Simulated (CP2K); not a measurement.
# SiO2 (silicon dioxide molecule): PM3

Aim: the vertical ionisation energy of SiO2 (silicon dioxide molecule) at PM3, from 2 runs. 

Program for the calculation: CP2K 2026.2.

2 further runs of the same task are left out: 2 set aside as unsound or not needed.

## Step 1: The structure to begin with

SiO2: 3 atoms, total charge 0, spin state singlet. As SMILES, `O=[Si]=O`. Geometry: relaxed at GFN2-xTB.

Bond lengths: O1–Si2 1.491 Å, Si2–O3 1.491 Å. Angles: O1–Si2–O3 179.9°.

## Step 2: Energy and forces at PM3

mol.inp reads:

```
&GLOBAL
   PROJECT mol
   RUN_TYPE ENERGY_FORCE
   PRINT_LEVEL MEDIUM
&END

&FORCE_EVAL
   METHOD QS
   &DFT
      ! Quickstep
      &QS
         METHOD PM3
         EPS_DEFAULT 1.0E-10
         &SE
            &COULOMB
               CUTOFF [angstrom] 50
               RC_RANGE [angstrom] 0
            &END
            &EXCHANGE
               CUTOFF [angstrom] 50
               RC_RANGE [angstrom] 0
            &END
         &END
      &END
      &POISSON
         PERIODIC NONE
         POISSON_SOLVER ANALYTIC
      &END
      &SCF
         SCF_GUESS ATOMIC
         EPS_SCF 1.0E-06
         MAX_SCF 80
         ADDED_MOS 8
         &DIAGONALIZATION
            ALGORITHM STANDARD
         &END
         &MIXING
            METHOD DIRECT_P_MIXING
            ALPHA 0.4
         &END
      &END
      &PRINT
         &MOMENTS
            PERIODIC F
            REFERENCE COM
            MAX_MOMENT 1
         &END
         &MO ON
            ENERGIES T
            OCCUPATION_NUMBERS T
            NDIGITS 6
            &EACH
               QS_SCF 0
            &END
            ADD_LAST NUMERIC
         &END
         &HIRSHFELD OFF
         &END
      &END
   &END
   &SUBSYS
      &CELL
         ABC 17.4 18.4 17
         PERIODIC NONE
      &END
      &COORD
         O      9.390870    10.417515     9.013660
         Si     8.698910     9.200665     8.499760
         O      8.009130     7.982485     7.986340
      &END
   &END
   ! extra output
   &PRINT
      &FORCES ON
      &END
   &END
&END
```

The run is started by

```bash
$ OMP_NUM_THREADS=1 cp2k.psmp -i mol.inp -o mol.out
```

Log:

```text
CP2K| version string:                                       CP2K version 2026.2
[...]
 GLOBAL| Method name                                                        CP2K
[...]
 GLOBAL| Run type                                                   ENERGY_FORCE
[...]
 *** WARNING in qs_environment.F:2210 :: More added MOs requested than     ***
 *** available. The full set of unoccupied MOs will be used. Use           ***
 *** 'ADDED_MOS -1' to always use all available MOs and to get rid of this ***
[...]
                             - Atoms:                                          3
[...]
                             - Spherical basis functions:                     12
[...]
 Number of electrons:                                                         16
[...]
     1 P_Mix/Diag. 0.40E+00    0.0     0.64349506       -21.5621959109 -2.16E+01
[...]
    13 DIIS/Diag.  0.11E-06    0.0     0.00000041       -24.2615155807 -2.30E-10
  *** SCF run converged in    13 steps ***
  Core-core repulsion energy [eV]:                            469.03974702485533
  Core Hamiltonian energy [eV]:                             -1110.11241150588035
  Two-electron integral energy [eV]:                          -38.23349785358560
  Electronic energy [eV]:                                   -1129.22916043267310
  Total energy [eV]:                                         -660.18941340781760
  Atomic reference energy [eV]:                               656.33830684563998
  Heat of formation [kcal/mol]:                               -88.80863411912969
[...]
 SE_DIPOLE| Moment [Debye]          0.00583124      -0.00328691       0.00134365
 SE_DIPOLE| Derivative [a.u.]       0.00000000       0.00000000       0.00000000
 ENERGY| Total FORCE_EVAL ( QS ) energy [hartree]            -24.261515580684211
 FORCES| Atomic forces [hartree/bohr]
 FORCES|   Atom     x               y               z               |f|
 FORCES|      1  1.58933239E-03  2.85558019E-03  1.19373300E-03   3.47926920E-03
 FORCES|      2  7.32052280E-05  1.96871915E-05  3.03130677E-05   8.16423480E-05
 FORCES|      3 -1.66253762E-03 -2.87526739E-03 -1.22404607E-03   3.53970093E-03
 FORCES| Sum    -1.38777878E-16  1.66533454E-16 -5.55111512E-17
 FORCES| Total atomic force                                       2.23772605E-16
[...]
```

Wall time 1 s (1 thread of Intel Xeon Platinum 8488C (Sapphire Rapids), shared host); peak memory 0.19 GiB.

## Step 3: The doublet cation at the same level

mol.inp reads:

```
&global
  project_name mol
  run_type ENERGY_FORCE
  print_level MEDIUM
&end

&force_eval
  method QUICKSTEP
  &dft
    charge 1
    multiplicity 2
    unrestricted_kohn_sham T
    &qs
      method PM3
      eps_default 1.0E-10
      &se
        &coulomb
          cutoff [angstrom] 50
          rc_range [angstrom] 0
        &end
        &exchange
          cutoff [angstrom] 50
          rc_range [angstrom] 0
        &end
      &end
    &end
    &poisson
      periodic NONE
      poisson_solver ANALYTIC
    &end
    &scf
      scf_guess ATOMIC
      eps_scf 1.0E-06
      max_scf 80
      &diagonalization
        algorithm STANDARD
      &end
      &mixing
        method DIRECT_P_MIXING
        alpha 0.4
      &end
    &end
    &print
      &moments
        periodic F
        reference COM
        max_moment 1
      &end
      &mo ON
        energies T
        occupation_numbers T
        ndigits 6
        &each
          qs_scf 0
        &end
        add_last NUMERIC
      &end
      &hirshfeld OFF
      &end
    &end
  &end
  &subsys
    &cell
      abc [angstrom] 17.4 18.4 17
      periodic NONE
    &end
    &coord
      O      9.390870    10.417515     9.013660
      Si     8.698910     9.200665     8.499760
      O      8.009130     7.982485     7.986340
    &end
  &end
  &print
    &forces ON
    &end
  &end
&end
```

The run is started by

```bash
$ OMP_NUM_THREADS=1 cp2k.psmp -i mol.inp > mol.out 2>&1
```

Log:

```text
CP2K| version string:                                       CP2K version 2026.2
[...]
 GLOBAL| Method name                                                        CP2K
[...]
 GLOBAL| Run type                                                   ENERGY_FORCE
[...]
                             - Atoms:                                          3
[...]
                             - Spherical basis functions:                     12
[...]
 Number of electrons:                                                          8
[...]
     1 P_Mix/Diag. 0.40E+00    0.0     0.37642603       -20.9857803352 -2.10E+01
[...]
    17 DIIS/Diag.  0.10E-06    0.0     0.00000039       -23.9244407706 -2.55E-11
  *** SCF run converged in    17 steps ***
  Core-core repulsion energy [eV]:                            469.03974702485533
  Core Hamiltonian energy [eV]:                             -1057.31097480628023
  Two-electron integral energy [eV]:                         -125.49182716238936
  Electronic energy [eV]:                                   -1120.05688838747483
  Total energy [eV]:                                         -651.01714136261955
  Atomic reference energy [eV]:                               656.33830684563998
  Heat of formation [kcal/mol]:                               122.70900086485427
[...]
 SE_DIPOLE| Moment [Debye]          0.00625293      -0.00493372       0.00112999
 SE_DIPOLE| Derivative [a.u.]       0.00000000       0.00000000       0.00000000
 ENERGY| Total FORCE_EVAL ( QS ) energy [hartree]            -23.924440770613963
 FORCES| Atomic forces [hartree/bohr]
 FORCES|   Atom     x               y               z               |f|
 FORCES|      1  8.10342169E-03  1.43074352E-02  6.03079207E-03   1.75139544E-02
 FORCES|      2  1.74850129E-05 -2.28779603E-05  1.15645081E-06   2.88177744E-05
 FORCES|      3 -8.12090671E-03 -1.42845573E-02 -6.03194852E-03   1.75037740E-02
 FORCES| Sum     2.77555756E-17 -2.77555756E-17 -4.16333634E-17
 FORCES| Total atomic force                                       5.72195850E-17
[...]
```

It took 1.1 s on 1 thread of Intel Xeon Platinum 8488C (Sapphire Rapids), shared host; peak memory 0.19 GiB.

## Step 4: Results

Level: PM3.

| quantity | value |
| --- | --- |
| singlet SiO2: total energy | -24.26152 Eh |
| singlet SiO2: dipole moment | 0.01 D |
| singlet SiO2: HOMO energy | -10.17 eV |
| singlet SiO2: LUMO energy | 0.25 eV |
| singlet SiO2: HOMO–LUMO gap | 10.42 eV |
| singlet SiO2: heat of formation | -88.8 kcal/mol |
| singlet SiO2: largest force on an atom | 0.182 eV/Å |
| doublet cation: total energy | -23.92444 Eh |
| doublet cation: HOMO energy (highest over α and β) | -16.75 eV |
| doublet cation: heat of formation at this unrelaxed shape | 122.7 kcal/mol |
| doublet cation: largest force on an atom | 0.901 eV/Å |
| vertical ionisation energy (to the doublet cation) | 9.172 eV |

The vertical ionisation energy comes to 9.17 eV (885 kJ/mol).
